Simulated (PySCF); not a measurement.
Species: C₄H₁₀S.
SMILES with atom numbers: `[CH3:1][CH2:2][CH2:3][CH2:4][SH:5]` (hydrogens: H6, H7, H8 on C1; H9, H10 on C2; H11, H12 on C3; H13, H14 on C4; H15 on S5)

Cartesian coordinates in Å at the PBE0-D3(BJ)/def2-SVP level; atoms count from 1:
```
atom  x, y, z in Å
C1    -2.0955    0.5688    0.4225
C2    -0.9221   -0.0264   -0.3395
C3     0.3691   -0.0447    0.4696
C4     1.5421   -0.6292   -0.2980
S5     3.0887   -0.7389    0.6535
H6    -2.3007    0.0016    1.3445
H7    -3.0150    0.5665   -0.1818
H8    -1.8930    1.6111    0.7169
H9    -0.7600    0.5399   -1.2738
H10   -1.1674   -1.0566   -0.6532
H11    0.6190    0.9836    0.7881
H12    0.2260   -0.6209    1.3996
H13    1.7251   -0.0728   -1.2310
H14    1.3317   -1.6706   -0.5912
H15    3.2535    0.5900    0.8325
```

Method used: PBE0-D3(BJ)/def2-SVP geometry optimisation, gas phase in PySCF 2.14.0.

Take the most abundant isotopes and a rigid rotor. The values belong to one conformer with, in the numbering `[CH3:1][CH2:2][CH2:3][CH2:4][SH:5]`, C1–C2–C3–C4 180°, C2–C3–C4–S5 -177°, C3–C4–S5–H -64°.

Q: Give the principal moments of inertia and the rotational constants in MHz.

A: Ia = 31.04, Ib = 385.20, Ic = 400.96 u·Å²; 505379 MHz·u·Å²/I gives A = 16280, B = 1312, C = 1260 MHz.

Q: Classify the top.

A: A near-prolate asymmetric top. Ray's parameter κ = (2B − A − C)/(A − C) = -0.993; −1 is the prolate and +1 the oblate limit.

Q: Is it planar, by Δ = Ic − Ia − Ib?

A: Not planar: Δ = Ic − Ia − Ib = -15.28 u·Å². For a rigid frame Δ = −2 Σ m c², so Σ m c² = 7.64 u·Å² lies off the ab plane: 7.54 from hydrogen and 0.10 from heavier atoms. The atom farthest from that plane is 1.11 Å away.

Q: Give the other two planar moments, Paa and Pbb, and the rms extents of the mass along the axes.

A: Paa = Σ m a² = (Ib + Ic − Ia)/2 = 377.55 and Pbb = Σ m b² = (Ia + Ic − Ib)/2 = 23.40 u·Å². With the mass M = 90.05 u, the rms extents √(P/M) along a, b and c are 2.05, 0.51, 0.29 Å.

Q: Which types of transition are allowed, and where do some lines up to J = 5 fall?

A: The dipole components are |μa| = 1.52 D, |μb| = 0.22 D, |μc| = 0.77 D. Intensities carry the squares of the components, which stand as 1.00 : 0.02 : 0.26 (a : b : c). Some lines, for components of 0.1 D or more:

| type | branch | J(Ka,Kc) | MHz | lower level (cm⁻¹) |
| --- | --- | --- | --- | --- |
| a | Q | 5(1,4) ← 5(1,5) | 774 | 1.774 |
| a | R | 4(1,3) ← 3(1,2) | 10393 | 1.020 |
| a | R | 5(0,5) ← 4(0,4) | 12860 | 0.858 |
| a | R | 5(3,2) ← 4(3,1) | 12863 | 5.359 |
| b | Q | 3(1,2) ← 3(0,3) | 15149 | 0.515 |
| b | R | 5(1,5) ← 4(0,4) | 27470 | 0.858 |
| b | Q | 5(2,3) ← 5(1,4) | 44600 | 1.800 |
| c | R | 2(2,1) ← 1(1,1) | 50152 | 0.585 |
| b | Q | 5(3,3) ← 5(2,4) | 74970 | 3.288 |
| b | R | 3(3,0) ← 2(2,1) | 82686 | 2.258 |
| c | R | 5(3,3) ← 4(2,3) | 87832 | 2.859 |
| b | R | 5(3,2) ← 4(2,3) | 87832 | 2.859 |
| b | Q | 4(4,0) ← 4(3,1) | 104956 | 5.359 |
| c | R | 4(4,0) ← 3(3,0) | 115246 | 5.016 |

PBE0-D3(BJ)/def2-SVP frequencies: not computed here. Zero-point vibration and centrifugal distortion are left out. A rigid rotor knows nothing of internal rotation, which can split or shift real lines.

Run time: the PBE0-D3(BJ)/def2-SVP geometry optimisation behind this (15 atoms in its input) took 16 s (wall time) on one thread (processor not recorded).
